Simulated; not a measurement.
Born–Oppenheimer molecular dynamics of C2H4N (7 atoms, charge 1, multiplicity 1). It goes on from the last frame of an earlier run, with new velocities.

Method: RKS PBE-D4/STO-3G.

- ensemble: NVT, Langevin thermostat
- time step: 0.5 fs
- steps asked: 400
- set temperature: 400 K
- friction: 0.01 /fs
- masses: H 10 u
- seed: 511516

Frames 10 fs apart, positions in Å, forces in eV/Å.

Velocities at 75 fs (Å/ps):

```
C -4.53 1.25 -0.63
C 4.12 0.54 10.01
N 2.39 -4.03 -9.18
H 1.02 -0.16 8.19
H -1.34 -0.91 -10.01
H 7.06 6.70 -6.56
H 6.14 1.54 -0.29
```

```xyz
7
Properties=species:S:1:pos:R:3:forces:R:3 time_fs=75 energy_less_start_eV=0.214 T=381
C -1.282 -0.811 -0.794 -2.86 -5.35 -3.67
C -0.618 -0.079 -0.153 1.33 2.36 3.13
N -0.215 1.033 0.638 1.41 1.77 -0.63
H -1.666 -1.722 -1.354 0.17 1.28 0.49
H -0.731 1.312 1.552 -0.11 -0.71 -0.31
H 0.843 0.951 0.833 -0.11 0.20 0.39
H -0.319 1.854 -0.056 0.17 0.46 0.60
7
Properties=species:S:1:pos:R:3:forces:R:3 time_fs=85 energy_less_start_eV=0.007 T=467
C -1.313 -0.851 -0.773 -0.99 -2.36 -1.38
C -0.647 -0.142 -0.078 1.33 2.80 1.56
N -0.164 1.070 0.576 0.44 -1.29 0.33
H -1.666 -1.742 -1.282 -0.57 -0.33 -0.49
H -0.732 1.262 1.455 0.10 0.04 0.65
H 0.886 1.002 0.783 0.02 -0.08 0.47
H -0.267 1.911 -0.028 -0.33 1.21 -1.15
7
Properties=species:S:1:pos:R:3:forces:R:3 time_fs=95 energy_less_start_eV=0.027 T=400
C -1.309 -0.943 -0.752 1.81 1.69 1.85
C -0.687 -0.131 -0.041 -0.94 -1.47 -2.62
N -0.113 1.088 0.519 -0.74 0.56 0.19
H -1.702 -1.827 -1.262 -0.33 -0.19 -0.18
H -0.694 1.190 1.413 0.48 0.74 0.59
H 0.939 1.064 0.756 -0.13 -0.44 0.08
H -0.256 2.009 -0.062 -0.15 -0.89 0.08
7
Properties=species:S:1:pos:R:3:forces:R:3 time_fs=105 energy_less_start_eV=0.022 T=490
C -1.251 -1.052 -0.678 1.09 2.27 1.23
C -0.745 -0.085 -0.080 -0.36 -2.19 -2.20
N -0.091 1.093 0.486 -1.03 0.95 1.47
H -1.744 -1.881 -1.225 0.12 0.13 0.27
H -0.607 1.186 1.452 0.63 0.64 -0.60
H 0.968 1.068 0.740 -0.34 -0.67 -0.50
H -0.241 2.039 -0.068 -0.10 -1.14 0.34
7
Properties=species:S:1:pos:R:3:forces:R:3 time_fs=115 energy_less_start_eV=0.050 T=551
C -1.200 -1.121 -0.602 -1.18 -1.43 -1.15
C -0.753 -0.086 -0.188 2.20 3.87 2.52
N -0.115 1.109 0.543 0.50 -2.19 -2.62
H -1.760 -1.887 -1.150 0.11 -0.41 0.08
H -0.485 1.250 1.502 -1.10 0.28 1.41
H 0.949 1.008 0.673 0.01 -0.54 -0.16
H -0.205 1.991 -0.046 -0.54 0.43 -0.08
7
Properties=species:S:1:pos:R:3:forces:R:3 time_fs=125 energy_less_start_eV=0.218 T=474
C -1.167 -1.142 -0.523 -1.91 -2.04 -1.89
C -0.714 -0.058 -0.225 -0.01 0.68 1.45
N -0.131 1.019 0.529 0.61 2.50 1.80
H -1.773 -1.938 -1.083 1.09 0.82 0.97
H -0.437 1.318 1.604 -0.12 -1.47 -2.30
H 0.922 0.865 0.617 0.46 -0.15 0.01
H -0.210 1.962 -0.003 -0.12 -0.34 -0.05
7
Properties=species:S:1:pos:R:3:forces:R:3 time_fs=135 energy_less_start_eV=0.194 T=447
C -1.186 -1.175 -0.485 1.44 3.86 0.87
C -0.702 -0.065 -0.175 -2.31 -3.03 -0.07
N -0.104 1.035 0.572 0.77 -1.43 -1.82
H -1.735 -1.943 -0.998 -0.44 -1.15 -0.47
H -0.424 1.238 1.541 -0.74 -0.33 1.61
H 0.904 0.696 0.568 0.91 1.05 0.52
H -0.240 1.926 0.034 0.38 1.03 -0.65
7
Properties=species:S:1:pos:R:3:forces:R:3 time_fs=145 energy_less_start_eV=0.143 T=565
C -1.206 -1.152 -0.467 0.23 1.23 0.26
C -0.749 -0.107 -0.037 -1.45 -2.07 -1.58
N -0.051 0.985 0.516 -1.02 1.70 1.77
H -1.727 -1.984 -0.918 -0.29 -0.79 -0.24
H -0.476 1.093 1.536 1.11 0.21 -0.80
H 0.961 0.620 0.561 0.44 1.29 0.19
H -0.258 1.974 0.022 0.98 -1.57 0.40
7
Properties=species:S:1:pos:R:3:forces:R:3 time_fs=155 energy_less_start_eV=0.125 T=595
C -1.288 -1.147 -0.460 -0.77 -1.68 -0.68
C -0.832 -0.174 0.059 1.61 2.86 -0.10
N -0.039 0.984 0.529 -0.47 -2.51 1.11
H -1.708 -2.066 -0.837 -0.47 -0.72 -0.37
H -0.431 0.990 1.532 0.77 1.18 0.32
H 1.008 0.654 0.557 -0.70 0.88 -0.06
H -0.199 1.923 0.036 0.03 0.00 -0.22
7
Properties=species:S:1:pos:R:3:forces:R:3 time_fs=165 energy_less_start_eV=0.049 T=524
C -1.352 -1.159 -0.447 -1.37 -3.82 -1.26
C -0.871 -0.197 0.076 1.87 2.45 0.41
N -0.048 0.904 0.584 0.02 -0.17 -0.85
H -1.720 -2.183 -0.793 0.21 1.54 0.29
H -0.300 0.958 1.605 -0.06 1.00 0.94
H 1.012 0.740 0.536 0.11 -0.76 -0.01
H -0.134 1.844 0.045 -0.79 -0.24 0.48
7
Properties=species:S:1:pos:R:3:forces:R:3 time_fs=175 energy_less_start_eV=0.084 T=435
C -1.396 -1.237 -0.424 2.02 3.13 1.62
C -0.852 -0.220 0.041 -0.19 -1.87 -0.73
N -0.007 0.855 0.600 -0.87 0.70 1.07
H -1.720 -2.210 -0.746 -0.74 -0.87 -0.50
H -0.189 1.002 1.704 0.14 -0.03 -1.94
H 1.051 0.768 0.481 0.45 -1.18 0.05
H -0.140 1.780 0.058 -0.81 0.12 0.44
7
Properties=species:S:1:pos:R:3:forces:R:3 time_fs=185 energy_less_start_eV=0.097 T=535
C -1.393 -1.282 -0.351 2.14 3.07 1.04
C -0.797 -0.238 -0.013 -0.61 -1.68 0.74
N 0.020 0.864 0.636 0.86 -2.24 -2.93
H -1.752 -2.236 -0.730 -0.52 -0.40 -0.26
H -0.065 1.039 1.661 -0.75 -0.13 1.51
H 1.090 0.663 0.453 -1.05 0.19 0.13
H -0.219 1.738 0.105 -0.08 1.19 -0.22
```

Of the whole run (200 fs, mean temperature of the second half 507 K): The mean temperature of the second half is 27 % above the set value. A run of 0.2 ps of so small a system gives no equilibrium averages. Limits of this set-up: minimal basis.

The run took 2.8 min on 1 thread of Arm Neoverse V2, with other jobs on the host, peak memory 0.069 GiB.
